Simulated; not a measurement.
The structure below was handed to an optimiser as a first guess. [ethylamine]+, multiplicity 4.

```xyz
10

C      1.0367     0.4474    -0.0009
C     -0.0639    -0.5731    -0.1515
N     -1.3458     0.1470    -0.0413
H      2.0577     0.0232    -0.1364
H      0.9413     1.2542    -0.7756
H      0.9831     0.9557     0.9548
H      0.0533    -1.3150     0.5711
H     -0.0565    -1.0018    -1.1439
H     -2.1622    -0.5528    -0.1383
H     -1.4437     0.6152     0.8620
```
Charge +1, spin multiplicity 4.

Question: Describe the outcome of relaxing it with PBE0/def2-TZVP, unrestricted.

Answer: After 48 energy evaluations the energy has fallen by 123.5 kcal/mol and it ends as a complex of C2H6N + H (closest contact H8···H9 2.6 Å, total charge +1). Against the intended bonding: No longer counted as bonds: N3–H9 (1.08 → 4.25 Å). The end point (C1): minimum of the loosely bound pieces.

Final geometry:
```xyz
10

C      1.0421     0.4971    -0.1374
C     -0.1537    -0.4070     0.2867
N     -0.9644     0.2347     1.1736
H      1.6217    -0.1131    -0.8339
H      0.6877     1.3932    -0.6435
H      1.6575     0.7531     0.7234
H      0.1940    -1.3470     0.7582
H     -0.7633    -0.6984    -0.5895
H     -2.2733    -1.3449    -2.5474
H     -1.0483     1.0325     1.8099
```

At this level the state lies 119.8 kcal/mol above the end found at multiplicity 2. At the end point <S²> = 3.76. Which piece holds the charge and spin is not read from the run. Distances between the pieces and their soft modes are only loosely converged. Bonds are judged by distance (1.2 times the sum of covalent radii, 1.32 for bridging hydrogen, 1.5 where pieces are held stiffly; atoms across a flat four-ring of two O, N, S or halogen bridges, and doubly bridged s-block atoms, are not joined).
